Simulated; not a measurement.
# BFH2N with multiplicity 2: molecular dynamics

Aim: follow the molecule's vibrations and see whether its bonds hold. The start is relaxed first. Runs: 40 steps of 4 fs under a Nosé-Hoover thermostat at 2000 K; 150 steps of 0.5 fs under a Nosé-Hoover thermostat at 700 K. SMILES of the start: N[B]F.

Method: UKS PBE-D4/def2-SVP.

### 1 The starting structure

Bond lengths: N1–B2 1.454 Å, B2–F3 1.417 Å, N1–H4 1.047 Å, N1–H5 1.051 Å. Angles: N1–B2–F3 119.1°, B2–N1–H4 107.8°, B2–N1–H5 110.8°, H4–N1–H5 100.8°.

As a file:

```xyz
5

N    -0.5344    0.2903   -0.0699
B     0.3764   -0.8415   -0.0167
F     1.1711   -1.0327    1.1407
H    -0.9604    0.3129   -1.0264
H    -0.0027    1.1974   -0.0691
```

### 2 Relaxing the start

input.yaml reads:

```yaml
crystal:
  periodic: [false, false, false]
  atoms:
    - { symbol: "N", position_ang: [-0.5344, 0.2903, -0.0699] }
    - { symbol: B, position_ang: [0.3764, -0.8415, -0.0167] }
    - { symbol: F, position_ang: [1.1711, -1.0327, 1.1407] }
    - { symbol: H, position_ang: [-0.9604, 0.3129, -1.0264] }
    - { symbol: H, position_ang: [-0.0027, 1.1974, -0.0691] }
magnetization:
  spin_polarized: true
  initial_magnetization: 1
basis:
  gaussian: { orbitals: def2-SVP }
hamiltonian:
  xc: pbe
  dispersion: d4
relax:
  f_tol: 0.02
  max_steps: 40
```

Launch:

```
$ dft run input.yaml --threads 1 --pin off --max-ram 2048MiB --backend cpu --events-out ev --progress --plain --runs-dir out
```

What it wrote (excerpt; [...] marks lines left out):

```text
Warning: RAYON_NUM_THREADS=1 ignored (pool sized by the plan → 1); use --threads N
[...]
Functional definition: PBE
[...]
590 factors; their error is unknown
[...]
mean field -4906.57118007 eV, -180.3131650742 hartree, gradient 2.3e-5 eV, S^2 0.752275; 0 other end points of the search recorded, 0 dependent functions left out
[...]
reference -4906.57120849 eV, -180.3131661187 hartree; 12, 11 occupied and 40, 41 virtual orbitals, 590 factors
relax step   1: F+E_penalty+E_count = -4906.61924666 eV  Δ(F+E_penalty+E_count) = +0.000e0 eV  max|allowed force component| = 2.794e0 eV/Å  Δτ_max = 0.0000 Å  (27 SCF iters, accepted)
[...]
relax step   6: F+E_penalty+E_count = -4907.14850381 eV  Δ(F+E_penalty+E_count) = -1.658e-2 eV  max|allowed force component| = 1.278e-1 eV/Å  Δτ_max = 0.0393 Å  (28 SCF iters, accepted)
[...]
relax step   7: F+E_penalty+E_count = -4907.14961173 eV  Δ(F+E_penalty+E_count) = -1.108e-3 eV  max|allowed force component| = 6.394e-3 eV/Å  Δτ_max = 0.0165 Å  (28 SCF iters, accepted)
590 factors; their error is unknown
[...]
mean field -4907.10144447 eV, -180.3326519315 hartree, gradient 1.3e-5 eV, S^2 0.752852; 1 other end points of the search recorded, 0 dependent functions left out
[...]
reference -4907.10147359 eV, -180.3326530016 hartree; 12, 11 occupied and 40, 41 virtual orbitals, 590 factors
Total energy: -4907.14964085 eV, -180.3344231158 hartree
Atom 0 at    -0.317915     0.284765    -0.300215 Å, force     0.000147     0.002445    -0.003607 eV/Å
Atom 1 at     0.260871    -0.912911     0.121012 Å, force    -0.004929    -0.000002     0.001187 eV/Å
Atom 2 at     1.197413    -0.967458     1.071103 Å, force     0.006394    -0.004944     0.002158 eV/Å
Atom 3 at    -1.032627     0.324801    -1.024547 Å, force     0.002521    -0.001095     0.000797 eV/Å
Atom 4 at    -0.057742     1.197204     0.091248 Å, force    -0.004134     0.003596    -0.000535 eV/Å
Dipole moment:    -0.241826     0.450256    -0.184503 e Å
```

Run time: 5.8 s. Hardware: 1 thread of Intel Xeon 6975P-C (Granite Rapids), shared host; peak memory 0.15 GiB.

The steps of the relaxation:

```tsv
step	energy from step 1 (eV)	largest force component (eV/Å)
1	0.0000	2.7939
2	-0.1690	2.0716
3	-0.4516	1.2081
4	-0.5127	0.8520
5x	-0.5044	0.8595
6	-0.5293	0.1278
7	-0.5304	0.0064
```

Step 1 is the start. 1 step was tried and not accepted (5; marked x where the table lists them).

After: Bond lengths: N1–B2 1.395 Å, B2–F3 1.335 Å, N1–H4 1.018 Å, N1–H5 1.026 Å. Angles: N1–B2–F3 122.7°, B2–N1–H4 122.7°, B2–N1–H5 122.9°, H4–N1–H5 114.5°.

### 3 Run 1

40 steps of 4 fs under a Nosé-Hoover thermostat at 2000 K, from the relaxed start.

input.yaml reads:

```yaml
crystal:
  periodic: [false, false, false]
  atoms:
    - { symbol: "N", position_ang: [-0.317915, 0.284765, -0.300215] }
    - { symbol: B, position_ang: [0.260871, -0.912911, 0.121012] }
    - { symbol: F, position_ang: [1.197413, -0.967458, 1.071103] }
    - { symbol: H, position_ang: [-1.032627, 0.324801, -1.024547] }
    - { symbol: H, position_ang: [-0.057742, 1.197204, 0.091248] }
magnetization:
  spin_polarized: true
  initial_magnetization: 1
basis:
  gaussian: { orbitals: def2-SVP }
hamiltonian:
  xc: pbe
  dispersion: d4
md:
  timestep: 4.0
  n_steps: 40
  ensemble: nvt_nose_hoover
  temperature: 2000.0
  initial_velocities: maxwell_boltzmann
  seed: 583235
  nose_hoover: { tau: 20.0, chain_length: 5 }
```

Launch:

```
$ dft run input.yaml --threads 1 --pin off --max-ram 2048MiB --backend cpu --events-out ev --progress --plain --runs-dir out
```

What it wrote (excerpt; [...] marks lines left out):

```text
Warning: RAYON_NUM_THREADS=1 ignored (pool sized by the plan → 1); use --threads N
[...]
[... 1 set-up line as earlier in the session ...]
[...]
590 factors; their error is unknown
[...]
mean field -4907.10144272 eV, -180.3326518670 hartree, gradient 8.3e-6 eV, S^2 0.752852; 0 other end points of the search recorded, 0 dependent functions left out
[...]
reference -4907.10147187 eV, -180.3326529383 hartree; 12, 11 occupied and 40, 41 virtual orbitals, 590 factors
md step     0: t =     0.00 fs  T =  2000.0 K  F+E_penalty+E_count = -4907.14960998 eV  E_kin = 0.775560 eV  conserved = -4906.37404998 eV  (27 SCF iters)
[...]
md step    10: t =    40.00 fs  T =  4283.7 K  F+E_penalty+E_count = -4898.75583590 eV  E_kin = 1.661127 eV  conserved = -4808.24657684 eV  (61 SCF iters, 23 dispersion substeps)
[...]
md step    39: t =   156.00 fs  T =   463.1 K  F+E_penalty+E_count = -4898.76164044 eV  E_kin = 0.179563 eV  conserved = -4808.31029862 eV  (56 SCF iters, 23 dispersion substeps)
[...]
md step    40: t =   160.00 fs  T =   340.4 K  F+E_penalty+E_count = -4898.73098337 eV  E_kin = 0.131991 eV  conserved = -4808.30782213 eV  (254 SCF iters, 23 dispersion substeps)
Total energy: -4898.73105494 eV, -180.0250457899 hartree
Atom 0 at    -0.635093    -0.533001    -0.153773 Å, force     1.569767     0.488503     2.955554 eV/Å
Atom 1 at     0.310110    -0.639564     0.891386 Å, force    -0.443191    -1.764307    -3.815457 eV/Å
Atom 2 at     1.431276    -1.350907     1.059003 Å, force    -1.126583     1.275810     0.859894 eV/Å
Atom 3 at    -7.647249     2.139988    -8.113570 Å, force     0.000008    -0.000004     0.000008 eV/Å
Atom 4 at     6.028512    15.041229    -2.888242 Å, force    -0.000000    -0.000002     0.000002 eV/Å
Dipole moment:     0.213759     0.061588     0.393432 e Å
```

Run time: 69 s. Hardware: 1 thread of Intel Xeon 6975P-C (Granite Rapids), shared host; peak memory 0.13 GiB.

### 4 Frames and traces

The trajectory, every 3 steps (energies from step 0):

```tsv
time (fs)	T (K)	potential energy change (meV/atom)	conserved energy change (meV/atom)
0.0	2000	0.0	0.00
12.0	63392	2423.7	19423.91
24.0	5590	2164.1	19646.50
36.0	5360	1727.0	19615.69
48.0	2744	1578.7	19581.88
60.0	514	1666.6	19586.21
72.0	1235	1585.4	19569.71
84.0	2450	1537.0	19593.03
96.0	750	1729.6	19613.20
108.0	3061	1631.9	19591.71
120.0	3927	1617.9	19599.01
132.0	2313	1754.1	19615.58
144.0	2864	1613.0	19622.16
156.0	463	1677.6	19612.75
160.0	340	1683.7	19613.25
```

time (fs), T (K) and a bar:
```
      0.0       2000 #
      8.0      59919 ############################
     12.0      63392 ##############################
     20.0      10333 #####
     28.0       3926 ##
     36.0       5360 ##
     40.0       4284 ##
     48.0       2744 #
     56.0        991 
     64.0        806 
     68.0       1436 #
     76.0        494 
     84.0       2450 #
     92.0        874 
     96.0        750 
    104.0       3667 ##
    112.0       1177 
    120.0       3927 ##
    124.0       2112 #
    132.0       2313 #
    140.0       4334 ##
    148.0       1923 #
    152.0       1301 
    160.0        340
```

Bonds that form or break, judged by distance (formed within 1.15 times the sum of covalent radii and held on average over 12 fs, broken when stretched by half; pairs already stretched at the start don't count as bonds):

```tsv
time (fs)	bond	event
8.0	N1–H4	breaks
12.0	N1–H5	breaks
```

### 5 Frames from the trajectory

Positions (Å) and forces (eV/Å):

```xyz
5
time_fs=20.0 T=10333 dE=10.7446
N    -0.494    0.143    0.021    1.255   -2.805   -0.738
B     0.531   -1.255    0.117   -3.914    3.493   -1.808
F     1.238   -1.015    1.124    2.659   -0.687    2.545
H    -4.809    1.405   -5.075    0.000    0.000    0.000
H     2.509    6.653   -1.286    0.000    0.000    0.000
5
time_fs=40.0 T=4284 dE=8.3938
N    -0.527   -0.133   -0.048   -6.528    4.782   -3.059
B     0.371   -0.885    0.284    7.219   -4.347    4.263
F     1.343   -1.159    1.150   -0.690   -0.434   -1.204
H    -5.614    1.614   -5.937    0.000    0.000    0.000
H     3.506    9.030   -1.740    0.000    0.000    0.000
5
time_fs=60.0 T=514 dE=8.3328
N    -0.693   -0.239   -0.239    2.514   -0.294    2.263
B     0.381   -0.530    0.618    0.869   -2.638   -0.908
F     1.455   -1.339    1.130   -3.383    2.932   -1.355
H    -5.944    1.699   -6.290    0.000    0.000    0.000
H     3.915   10.004   -1.926    0.000    0.000    0.000
5
time_fs=80.0 T=1296 dE=8.1415
N    -0.588   -0.280   -0.135   -0.501    0.380   -0.128
B     0.422   -0.712    0.600   -6.441    3.425   -3.733
F     1.352   -1.246    1.083    6.942   -3.805    3.861
H    -6.177    1.760   -6.539    0.000    0.000    0.000
H     4.204   10.693   -2.058    0.000    0.000    0.000
5
time_fs=100.0 T=1874 dE=8.3067
N    -0.751   -0.181   -0.168    3.889   -2.504    2.168
B     0.375   -0.859    0.476   -0.696    1.461   -0.041
F     1.495   -1.283    1.202   -3.193    1.043   -2.127
H    -6.459    1.833   -6.841    0.000    0.000    0.000
H     4.553   11.526   -2.217    0.000    0.000    0.000
5
time_fs=120.0 T=3927 dE=8.0896
N    -0.687   -0.263    0.003    1.497   -1.296   -0.320
B     0.446   -0.977    0.287   -0.135    1.359    2.474
F     1.402   -1.227    1.220   -1.362   -0.063   -2.154
H    -6.878    1.941   -7.290    0.000    0.000    0.000
H     5.073   12.765   -2.453    0.000    0.000    0.000
5
time_fs=140.0 T=4334 dE=7.6699
N    -0.692   -0.391   -0.068    0.362   -0.100    0.160
B     0.408   -0.835    0.550   -1.447    0.538   -0.769
F     1.421   -1.291    1.163    1.085   -0.438    0.610
H    -7.334    2.059   -7.779    0.000    0.000    0.000
H     5.640   14.116   -2.711    0.000    0.000    0.000
5
time_fs=160.0 T=340 dE=8.4186
N    -0.635   -0.533   -0.154    1.570    0.488    2.956
B     0.310   -0.640    0.891   -0.443   -1.764   -3.816
F     1.431   -1.351    1.059   -1.127    1.276    0.860
H    -7.647    2.140   -8.114    0.000    0.000    0.000
H     6.029   15.041   -2.888    0.000    0.000    0.000
```

Reading of run 1. The temperature runs away to 63392 K: the integration has become unstable, and nothing after that is physical.

### 6 Run 2

150 steps of 0.5 fs under a Nosé-Hoover thermostat at 700 K, from the relaxed start.

Edit input.yaml of step 3 so:

```diff
@@ -17,8 +17,8 @@
 md:
-  timestep: 4.0
-  n_steps: 40
+  timestep: 0.5
+  n_steps: 150
   ensemble: nvt_nose_hoover
-  temperature: 2000.0
+  temperature: 700.0
   initial_velocities: maxwell_boltzmann
-  seed: 583235
-  nose_hoover: { tau: 20.0, chain_length: 5 }
+  seed: 12604
+  nose_hoover: { tau: 50.0, chain_length: 5 }
```

Launch:

```
$ dft run input.yaml --threads 1 --pin off --max-ram 2048MiB --backend cpu --events-out ev --progress --plain --runs-dir out
```

What it wrote (excerpt; [...] marks lines left out):

```text
Warning: RAYON_NUM_THREADS=1 ignored (pool sized by the plan → 1); use --threads N
[...]
[... 1 set-up line as earlier in the session ...]
[...]
590 factors; their error is unknown
[...]
mean field -4907.10144272 eV, -180.3326518670 hartree, gradient 8.3e-6 eV, S^2 0.752852; 0 other end points of the search recorded, 0 dependent functions left out
[...]
reference -4907.10147187 eV, -180.3326529383 hartree; 12, 11 occupied and 40, 41 virtual orbitals, 590 factors
md step     0: t =     0.00 fs  T =   700.0 K  F+E_penalty+E_count = -4907.14960998 eV  E_kin = 0.271446 eV  conserved = -4906.87816398 eV  (27 SCF iters)
[...]
md step    19: t =     9.50 fs  T =   420.3 K  F+E_penalty+E_count = -4907.03926409 eV  E_kin = 0.162972 eV  conserved = -4906.87778735 eV  (29 SCF iters, 3 dispersion substeps)
[...]
md step    38: t =    19.00 fs  T =   523.8 K  F+E_penalty+E_count = -4907.07160608 eV  E_kin = 0.203115 eV  conserved = -4906.87742254 eV  (30 SCF iters, 3 dispersion substeps)
[...]
md step    57: t =    28.50 fs  T =   420.2 K  F+E_penalty+E_count = -4907.01672559 eV  E_kin = 0.162944 eV  conserved = -4906.87657236 eV  (28 SCF iters, 3 dispersion substeps)
[...]
md step    74: t =    37.00 fs  T =   313.7 K  F+E_penalty+E_count = -4906.95488855 eV  E_kin = 0.121637 eV  conserved = -4906.87467253 eV  (30 SCF iters, 3 dispersion substeps)
md step    75: t =    37.50 fs  T =   390.4 K  F+E_penalty+E_count = -4906.98398570 eV  E_kin = 0.151404 eV  conserved = -4906.87514581 eV  (29 SCF iters, 3 dispersion substeps)
```

### 7 The log goes on: dynamics from the start

Output, continued (excerpt; [...] marks lines left out):

```text
md step    76: t =    38.00 fs  T =   491.0 K  F+E_penalty+E_count = -4907.02234498 eV  E_kin = 0.190414 eV  conserved = -4906.87594850 eV  (29 SCF iters, 3 dispersion substeps)
[...]
md step    94: t =    47.00 fs  T =   309.0 K  F+E_penalty+E_count = -4906.92241964 eV  E_kin = 0.119836 eV  conserved = -4906.87459926 eV  (31 SCF iters, 3 dispersion substeps)
[...]
md step   112: t =    56.00 fs  T =   350.5 K  F+E_penalty+E_count = -4906.90351566 eV  E_kin = 0.135902 eV  conserved = -4906.87368894 eV  (30 SCF iters, 3 dispersion substeps)
[...]
md step   130: t =    65.00 fs  T =   273.2 K  F+E_penalty+E_count = -4906.81415836 eV  E_kin = 0.105925 eV  conserved = -4906.87344578 eV  (31 SCF iters, 3 dispersion substeps)
[...]
md step   148: t =    74.00 fs  T =   691.6 K  F+E_penalty+E_count = -4906.93765871 eV  E_kin = 0.268205 eV  conserved = -4906.87487450 eV  (29 SCF iters, 3 dispersion substeps)
[...]
md step   149: t =    74.50 fs  T =   536.8 K  F+E_penalty+E_count = -4906.87357350 eV  E_kin = 0.208176 eV  conserved = -4906.87360390 eV  (31 SCF iters, 3 dispersion substeps)
[...]
md step   150: t =    75.00 fs  T =   408.7 K  F+E_penalty+E_count = -4906.82087558 eV  E_kin = 0.158478 eV  conserved = -4906.87272889 eV  (29 SCF iters, 3 dispersion substeps)
Total energy: -4906.82090382 eV, -180.3223422527 hartree
Atom 0 at    -0.340464     0.283238    -0.327875 Å, force     0.279519     2.617464     0.581688 eV/Å
Atom 1 at     0.243999    -0.915712     0.159830 Å, force    -0.285557     0.540060    -0.874102 eV/Å
Atom 2 at     1.219235    -0.976647     1.073710 Å, force    -0.393236     0.213967     0.022386 eV/Å
Atom 3 at    -0.918887     0.489961    -1.204118 Å, force     0.934206    -0.855535     1.659450 eV/Å
Atom 4 at    -0.088501     1.256486     0.189758 Å, force    -0.534931    -2.515957    -1.389422 eV/Å
Dipole moment:    -0.210226     0.468037    -0.192138 e Å
```

Run time: 94 s. Hardware: 1 thread of Intel Xeon 6975P-C (Granite Rapids), shared host; peak memory 0.12 GiB.

### 8 The trajectory

The trajectory, every 8 steps (energies from step 0):

```tsv
time (fs)	T (K)	potential energy change (meV/atom)	conserved energy change (meV/atom)
0.0	700	0.0	0.00
4.0	517	14.3	0.03
8.0	159	42.7	0.57
12.0	173	42.2	0.82
16.0	226	38.6	0.64
20.0	505	17.4	0.10
24.0	560	14.4	0.16
28.0	335	33.2	0.48
32.0	273	39.6	0.66
36.0	294	40.1	0.70
40.0	501	26.1	0.25
44.0	534	26.0	0.31
48.0	509	30.3	0.37
52.0	320	47.7	0.51
56.0	350	49.2	0.89
60.0	712	26.7	0.63
64.0	605	40.1	0.53
68.0	581	44.2	0.32
72.0	650	42.3	0.30
75.0	409	65.7	1.09
```

time (fs), T (K) and a bar:
```
      0.0        700 #####################
      3.5        477 #############
      6.5         95 
     10.0        420 ###########
     13.0        402 ###########
     16.5        187 ###
     19.5        549 ################
     23.0        521 ###############
     26.0        226 #####
     29.5        481 ##############
     32.5        395 ##########
     36.0        294 #######
     39.0        631 ###################
     42.5        460 #############
     45.5        282 #######
     49.0        589 #################
     52.0        320 ########
     55.5        345 #########
     58.5        953 ##############################
     62.0        699 #####################
     65.0        273 ######
     68.5        653 ####################
     71.5        424 ############
     75.0        409 ###########
```

### 9 Positions and forces

Positions (Å) and forces (eV/Å):

```xyz
5
time_fs=9.5 T=420 dE=0.1103
N    -0.296    0.297   -0.282   -0.569   -0.732   -0.670
B     0.249   -0.950    0.134   -0.297    1.590   -0.393
F     1.190   -0.955    1.054    0.548   -0.490    0.721
H    -0.935    0.250   -1.084    0.007    0.168    0.237
H    -0.206    1.260    0.082    0.311   -0.537    0.105
5
time_fs=19.0 T=524 dE=0.0780
N    -0.302    0.269   -0.298   -0.950    1.967   -0.518
B     0.233   -0.899    0.129    1.232   -1.643    0.588
F     1.200   -0.961    1.063   -0.357   -0.037   -0.049
H    -0.950    0.311   -1.100    0.227    0.163    0.547
H    -0.115    1.162    0.210   -0.152   -0.450   -0.569
5
time_fs=28.0 T=335 dE=0.1659
N    -0.335    0.283   -0.328    0.911    1.298    1.349
B     0.271   -0.919    0.140   -1.166    0.465   -1.247
F     1.203   -0.970    1.076    0.239    0.243    0.335
H    -1.064    0.488   -1.042    0.697   -0.599    0.653
H    -0.012    1.174    0.202   -0.681   -1.407   -1.090
5
time_fs=37.5 T=390 dE=0.1656
N    -0.325    0.289   -0.309   -0.102    1.772    0.002
B     0.259   -0.923    0.091    0.717    0.436    1.217
F     1.206   -0.970    1.093   -0.924    0.010   -1.246
H    -1.147    0.346   -0.959    1.067   -0.088    0.671
H     0.017    1.270    0.042   -0.758   -2.131   -0.645
5
time_fs=47.0 T=309 dE=0.2272
N    -0.305    0.279   -0.283   -1.027    2.355   -1.049
B     0.281   -0.897    0.110   -0.113   -0.535    0.259
F     1.178   -0.968    1.068    0.900   -0.223    0.550
H    -1.123    0.146   -0.937    1.075    0.745    0.674
H     0.010    1.309   -0.058   -0.835   -2.342   -0.434
5
time_fs=56.0 T=350 dE=0.2461
N    -0.317    0.274   -0.293   -0.803    3.202   -0.926
B     0.283   -0.898    0.138   -1.109   -0.122   -0.951
F     1.186   -0.974    1.064    1.288   -0.095    1.181
H    -1.066    0.289   -1.043    1.124   -0.203    1.071
H    -0.045    1.333   -0.038   -0.500   -2.782   -0.374
5
time_fs=65.5 T=165 dE=0.3790
N    -0.348    0.296   -0.329    0.561    1.740    0.595
B     0.218   -0.910    0.114    1.600    0.075    1.265
F     1.238   -0.982    1.099   -2.024    0.297   -1.736
H    -0.979    0.369   -1.183    1.001    0.105    1.567
H     0.005    1.232    0.187   -1.138   -2.218   -1.690
5
time_fs=75.0 T=409 dE=0.3287
N    -0.341    0.283   -0.328    0.280    2.618    0.582
B     0.244   -0.916    0.160   -0.286    0.540   -0.874
F     1.219   -0.977    1.074   -0.393    0.214    0.022
H    -0.919    0.490   -1.204    0.934   -0.856    1.659
H    -0.088    1.256    0.190   -0.535   -2.516   -1.389
```

On run 2: Against a set 700 K the second half averages 494 K with a spread of 201 K; 40 meV/atom has gone into potential energy, and a thermostat that acts over some 50 fs has not made it up in 75 fs. The conserved energy strays from its start by at most 1.37 meV/atom, 4.1 % of the mean kinetic energy, fair for a step of 0.5 fs. The bonds all hold.

### 10 Summary of results

| quantity | value |
| --- | --- |
| relaxation of the start | 5 moves, 0.530 eV lower |
| run 1: length | 40 steps of 4 fs |
| run 1: temperature, first and last step | 2000 and 340 K |
| run 1: temperature, second half | mean 2143 K, from 340 to 4334 K |
| run 1: potential energy, second half | +1662 meV/atom from this run's first step |
| run 1: largest change of the conserved energy | 19682.07 meV/atom |
| run 1: bonds formed or broken | 2 |
| run 2: length | 150 steps of 0.5 fs |
| run 2: temperature, first and last step | 700 and 409 K |
| run 2: temperature, second half | mean 494 K, from 131 to 964 K |
| run 2: potential energy, second half | +40 meV/atom from this run's first step |
| run 2: largest change of the conserved energy | 1.37 meV/atom |
| run 2: bonds formed or broken | 0 |

Mean temperatures of the second halves: none that means anything (unstable run), 494 K. Bonds changed in run 1 (an artefact of the unstable or too long step). A run of 75 fs with 5 atoms shows the motion but fixes no equilibrium value. The nuclei move classically, without zero-point motion, which matters most for hydrogen.
